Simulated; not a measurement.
**C3H6O: energies up the ladder**

One table from this session's results is given with a row withheld; the runs are named, their logs left out.

Method: the levels named in each step.

## The starting structure

Bond lengths: C1–C2 1.507 Å, C2–C3 1.464 Å, C2–O4 1.398 Å, C3–O4 1.399 Å, C1–H5 1.087 Å, C1–H6 1.088 Å, C1–H7 1.088 Å, C2–H8 1.089 Å, C3–H9 1.084 Å, C3–H10 1.084 Å. Angles (14 of 19 angles, heavy atoms first): C1–C2–C3 121.5°, C1–C2–O4 118.3°, C3–C2–O4 58.5°, C2–C3–O4 58.4°, C2–O4–C3 63.1°, C1–C2–H8 114.9°, C3–C2–H8 117.5°, O4–C2–H8 114.2°, C2–C1–H5 110.2°, C2–C1–H6 110.1°, C2–C1–H7 109.8°, C2–C3–H9 119.4°, C2–C3–H10 119.9°, O4–C3–H9 115.6°.

As a file:

```xyz
10

C    -1.5203   -0.2940    0.2598
C    -0.2671    0.2606   -0.3666
C     0.9711   -0.5191   -0.4215
O     0.8177    0.5507    0.4666
H    -1.2669   -0.9614    1.0794
H    -2.1343    0.5153    0.6479
H    -2.0928   -0.8415   -0.4857
H    -0.4343    0.9937   -1.1540
H     1.0011   -1.5030    0.0325
H     1.6744   -0.3609   -1.2313
```


File input.yaml:

```yaml
crystal:
  periodic: [false, false, false]
  atoms:
    - { symbol: C, position_ang: [-1.51450515, -0.2938434, 0.25344497] }
    - { symbol: C, position_ang: [-0.27599547, 0.23802914, -0.39375986] }
    - { symbol: C, position_ang: [0.97441941, -0.51318533, -0.41307078] }
    - { symbol: O, position_ang: [0.79751364, 0.58241029, 0.46973964] }
    - { symbol: H, position_ang: [-1.26019118, -1.01288868, 1.03334651] }
    - { symbol: H, position_ang: [-2.09080274, 0.51516077, 0.70722942] }
    - { symbol: H, position_ang: [-2.15069723, -0.78846049, -0.48414078] }
    - { symbol: H, position_ang: [-0.4334901, 0.95865623, -1.19497636] }
    - { symbol: H, position_ang: [1.01010304, -1.49008443, 0.06257556] }
    - { symbol: H, position_ang: [1.6922858, -0.35535412, -1.21324831] }
basis:
  gaussian: { orbitals: def2-TZVPP }
hamiltonian:
  xc: pbe0
  dispersion: d4
phonons: {}
```

On the command line:

```console
> dft run input.yaml --threads 4 --pin off --max-ram 10240MiB --backend cpu --events-out ev --progress --plain --runs-dir out
```

Among the steps run: Frequencies, PBE0-D4/def2-TZVPP; Single point, PBE-D4/def2-TZVPP; Single point, r2SCAN-D4/def2-TZVPP; Single point, B3LYP-D4/def2-TZVPP; Single point, wB97M-V/def2-TZVPP; Single point, B2PLYP/def2-TZVPP; Single point, LDA/def2-TZVPP; Single point, PBE0-D4/def2-SVP; Single point, PBE-D4/def2-SVP; Single point, CCSD(T)/def2-TZVPP; Single point, MP2/def2-QZVPP; The cation of multiplicity 2 at the same geometry, PBE0-D4/def2-TZVPP; The cation of multiplicity 2 at the same geometry, PBE-D4/def2-TZVPP; The cation of multiplicity 2 at the same geometry, r2SCAN-D4/def2-TZVPP; The cation of multiplicity 2 at the same geometry, B3LYP-D4/def2-TZVPP; The cation of multiplicity 2 at the same geometry, wB97M-V/def2-TZVPP; The cation of multiplicity 2 at the same geometry, B2PLYP/def2-TZVPP; The cation of multiplicity 2 at the same geometry, CCSD(T)/def2-TZVPP; The cation of multiplicity 2 at the same geometry, MP2/def2-QZVPP.

One table of the session follows, with a row left open; its other results are not shown here.

```
               level  vertical ionisation energy (eV)
   PBE-D4/def2-TZVPP                           10.049
r2SCAN-D4/def2-TZVPP                           10.061
 B3LYP-D4/def2-TZVPP                           10.281
  wB97M-V/def2-TZVPP                           10.294
   B2PLYP/def2-TZVPP                           10.330
  CCSD(T)/def2-TZVPP                                ?
      MP2/def2-QZVPP                           10.891
         CCSD(T)/CBS                           10.543
```

Estimate the missing values for CCSD(T)/def2-TZVPP.

The run gave: vertical ionisation energy (eV): 10.366. In the column «vertical ionisation energy (eV)» it lies between B2PLYP/def2-TZVPP (10.330) and CCSD(T)/CBS (10.543).

Time and hardware: 21 of the runs behind this (inputs of 10 atoms) took 0.68 s to 2.7 min of wall time each (median 5.1 s), on 4 threads of Intel Xeon Platinum 8175M (Skylake/Cascade Lake) or Intel Xeon Platinum 8223CL (Skylake/Cascade Lake). Among them: PBE-D4/def2-SVP single point, 0.68 s; LDA/def2-TZVPP single point, 0.93 s; B3LYP-D4/def2-TZVPP single point, 1.8 s; wB97M-V/def2-TZVPP single point, 4.3 s; PBE0-D4/def2-TZVPP relaxation, 23 s; PBE0-D4/def2-TZVPP vibrational analysis, 2.1 min. Each time covers all that its run computed. The hosts were shared with other jobs. The program was a development build.
